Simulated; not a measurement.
Ideal-gas functions of BFH4Si (`FB[SiH3]`) at 400 K and 1 bar, from a frequency run at PBE0-D4/def2-TZVP.

Molar mass 61.93 g/mol, point group C1 (symmetry number 1), electronic degeneracy 1, moments of inertia 14.085, 116.198, 124.458 u Å². Harmonic wavenumbers (cm⁻¹, unscaled): 55, 239, 428, 492, 674, 818, 881, 931, 941, 1109, 1321, 2207, 2212, 2230, 2571.

Use S(trans) = R[1.5 ln M + 2.5 ln T − 1.1517]; rotational temperatures θ = 24.2544 K / I; S(rot) = R[ln(√π/σ · √(T³/θAθBθC)) + 1.5]; for each mode x = 1.438777 ν̃/T, S = R[x/(eˣ − 1) − ln(1 − e⁻ˣ)] and H = RT x/(eˣ − 1); 1 cm⁻¹ = 0.0119627 kJ/mol; R = 8.31446 J/(mol·K).

Q: By hand: the entropy, in J/(mol·K).

A: Translation 166.4. Rotation: θ = 1.722, 0.2087, 0.1949 K, giving 103.0. Vibration, mode by mode: 21.80, 9.82, 5.50, 4.58, 2.73, 1.81, 1.51, 1.31, 1.27, 0.78, 0.42, 0.03, 0.03, 0.02, 0.01, in all 51.6. Electronic 0.0. Sum 321.0 J/(mol·K).

Q: By hand: H − E and G − E in kJ/mol, counted from the electronic energy.

A: Zero-point energy ½ × 17109 × 0.0119627 = 102.3; thermal vibration 10.7; translation, rotation and pV give 4 RT = 13.3. H − E = 126.3 kJ/mol, and G − E = 126.3 − 400 × 321.0/1000 = -2.1 kJ/mol.

Vibration gives 16 % of the entropy, 21.8 J/(mol·K) of it from the mode under 150 cm⁻¹: soft modes count most, and the harmonic formula is weakest for them. The sum counts one conformer and one mirror image; others add a mixing term.

Wall-clock times of runs on this molecule (7 atoms): PBE0-D4/def2-TZVP relaxation, 7.5 s; PBE0-D4/def2-TZVP vibrational analysis, 35 s. They ran on 2 threads (processor not recorded). The program was a development build.
